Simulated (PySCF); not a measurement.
A PySCF script (with the pyscf-properties extension) for the NMR shieldings of SMILES CCC1=CP1, C4H7P, on a GFN2-xTB geometry:

```python
import basis_set_exchange as bse
import numpy as np
from pyscf import gto, dft
from pyscf.prop import nmr

atoms = """
C    -1.618009   -0.020200    0.415893
C    -0.532149   -0.615852   -0.476542
C     0.741901    0.100487   -0.324871
C     1.397361    1.078666    0.241223
P     2.485392    0.166879   -0.929187
H    -2.547869   -0.570629    0.294259
H    -1.318693   -0.068412    1.460287
H    -1.792004    1.021274    0.156225
H    -0.835862   -0.570800   -1.527140
H    -0.376461   -1.671301   -0.231918
H     1.353612    1.912007    0.904340
H     3.043981   -0.762805   -0.008596
"""
names = dict.fromkeys(["C", "P", "H"], "pcSseg-1")
basis = {el: gto.basis.parse(bse.get_basis(n, elements=[el], fmt="nwchem")) for el, n in names.items()}
mol = gto.M(atom=atoms, basis=basis, charge=0, verbose=0)
mf = dft.RKS(mol, xc="PBE0")
mf.grids.level = 2
mf.grids.alignment = dft.numint.BLKSIZE   # the property module wants whole blocks of grid points
mf.conv_tol = 1e-9
mf.kernel()

calc = nmr.RKS(mf)   # GIAO
C = mf.mo_coeff
Co = C[:, mf.mo_occ > 0]
resp = mf.gen_response(singlet=True, hermi=2)
def vind(x):   # induced exchange potential for any number of trial vectors
    d = np.einsum("pi,xij,qj->xpq", C, 2 * x.reshape(-1, C.shape[1], Co.shape[1]), Co, optimize=True)
    return np.einsum("xpq,pi,qj->xij", resp(d - d.transpose(0, 2, 1)), C, Co, optimize=True).ravel()
mo1, _ = nmr.rhf.solve_mo1(calc, with_cphf=vind)
sigma = calc.kernel(mo1)
for i, s in enumerate(sigma):   # ppm
    w = np.linalg.eigvalsh((s + s.T) / 2)
    print("%2d %-2s iso %8.1f  s11 %8.1f  s22 %8.1f  s33 %8.1f" % (i, mol.atom_pure_symbol(i), w.mean(), *w))
```

**Question.** What does it print?

**Answer.** 
```
 0 C  iso    172.0  s11    161.3  s22    167.9  s33    186.9
 1 C  iso    157.9  s11    144.4  s22    156.9  s33    172.5
 2 C  iso     47.8  s11    -99.3  s22     82.2  s33    160.6
 3 C  iso     77.0  s11    -69.9  s22    118.8  s33    182.2
 4 P  iso    585.3  s11    351.8  s22    379.7  s33   1024.3
 5 H  iso     30.3  s11     25.6  s22     27.8  s33     37.7
 6 H  iso     30.3  s11     26.4  s22     28.6  s33     35.8
 7 H  iso     30.3  s11     26.4  s22     28.7  s33     35.8
 8 H  iso     28.9  s11     24.2  s22     27.7  s33     34.8
 9 H  iso     28.8  s11     23.9  s22     27.8  s33     34.8
10 H  iso     24.5  s11     20.4  s22     24.0  s33     29.0
11 H  iso     29.8  s11     21.7  s22     25.4  s33     42.5
```

These numbers come from an equivalent density-fitted implementation of the same equations, which agrees with the script to about 0.01 ppm for H and up to a few tenths of a ppm for heavy atoms, so last digits may differ.

Size and cost of the density-fitted run: 127 basis functions, 10 s wall time on 1 thread of an x86-64 server CPU, shared host.
